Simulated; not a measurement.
## A relaxation, step by step

CH3FOS, closed shell, PBE0-D4/def2-TZVP. Settings:

```yaml
hamiltonian: {xc: pbe0, dispersion: d4}
relax: {f_tol: 0.005, max_steps: 200}
```

Start, a step off a saddle point along its unstable mode:

```xyz
7
angstrom
H -1.0621 0.6251 0.4477
O -0.4421 0.5741 -0.9511
C 0.5109 -0.1250 -0.8516
H 1.1448 -0.3305 -1.7255
S 1.0345 -0.9038 0.6329
H 0.1342 -0.4435 1.2639
F -1.3201 0.6037 1.1836
```

```
              step  energy less the last (meV)  largest force component (eV/Å)
                 1                      1812.1                          15.662
                 2                       119.5                           1.627
                 3                         6.0                           0.485
                 4                         1.2                           0.173
                 5                         1.2                           0.179
6 (rejected trial)                        19.8                           0.519
                 7                         0.0                           0.014
                 8                         0.0                           0.011
                 9                         0.0                           0.003
```

Step 2, positions (Å) and forces (eV/Å):

```
atom       x       y       z      Fx      Fy      Fz
  H1  -1.154   0.694   0.435   0.101   0.231  -1.093
  O2  -0.416   0.565  -0.983  -0.160   0.112   0.008
  C3   0.553  -0.145  -0.886   0.346  -0.299   0.194
  H4   1.193  -0.356  -1.756   0.044  -0.037   0.024
  S5   1.112  -0.943   0.577   1.627  -0.699  -1.619
  H6   0.165  -0.474   1.296  -1.572   0.727   1.379
  F7  -1.453   0.661   1.317  -0.385  -0.035   1.108
```

Step 7, positions (Å) and forces (eV/Å):

```json
{"atom": "H1", "x": "-1.231", "y": "0.751", "z": "0.422", "Fx": "0.002", "Fy": "-0.001", "Fz": "-0.002"}
{"atom": "O2", "x": "-0.404", "y": "0.552", "z": "-0.968", "Fx": "0.001", "Fy": "-0.002", "Fz": "0.003"}
{"atom": "C3", "x": "0.572", "y": "-0.158", "z": "-0.889", "Fx": "-0.014", "Fy": "0.012", "Fz": "-0.013"}
{"atom": "H4", "x": "1.202", "y": "-0.359", "z": "-1.770", "Fx": "0.008", "Fy": "-0.003", "Fz": "-0.006"}
{"atom": "S5", "x": "1.170", "y": "-0.970", "z": "0.527", "Fx": "0.006", "Fy": "-0.007", "Fz": "0.006"}
{"atom": "H6", "x": "0.199", "y": "-0.512", "z": "1.349", "Fx": "-0.003", "Fy": "0.000", "Fz": "0.012"}
{"atom": "F7", "x": "-1.508", "y": "0.695", "z": "1.329", "Fx": "0.000", "Fy": "0.001", "Fz": "0.000"}
```

Step 8, positions (Å) and forces (eV/Å):

```
atom       x       y       z      Fx      Fy      Fz
  H1  -1.231   0.751   0.421   0.001  -0.001   0.001
  O2  -0.404   0.552  -0.968   0.003  -0.001   0.000
  C3   0.572  -0.157  -0.890  -0.011   0.004   0.002
  H4   1.202  -0.358  -1.770   0.006  -0.002  -0.003
  S5   1.170  -0.970   0.528   0.000   0.000  -0.001
  H6   0.199  -0.513   1.350   0.001  -0.001   0.002
  F7  -1.508   0.696   1.329   0.000   0.001  -0.001
```

Last step (9):

```json
{"atom": "H1", "x (Å)": "-1.2305", "y (Å)": "0.7511", "z (Å)": "0.4209"}
{"atom": "O2", "x (Å)": "-0.4047", "y (Å)": "0.5525", "z (Å)": "-0.9682"}
{"atom": "C3", "x (Å)": "0.5717", "y (Å)": "-0.1573", "z (Å)": "-0.8896"}
{"atom": "H4", "x (Å)": "1.2019", "y (Å)": "-0.3584", "z (Å)": "-1.7703"}
{"atom": "S5", "x (Å)": "1.1701", "y (Å)": "-0.9703", "z (Å)": "0.5273"}
{"atom": "H6", "x (Å)": "0.1999", "y (Å)": "-0.5138", "z (Å)": "1.3513"}
{"atom": "F7", "x (Å)": "-1.5082", "y (Å)": "0.6961", "z (Å)": "1.3288"}
```

Hardware: 2 CPU threads of an AMD EPYC 9R45, shared host. Wall time about 12 s.
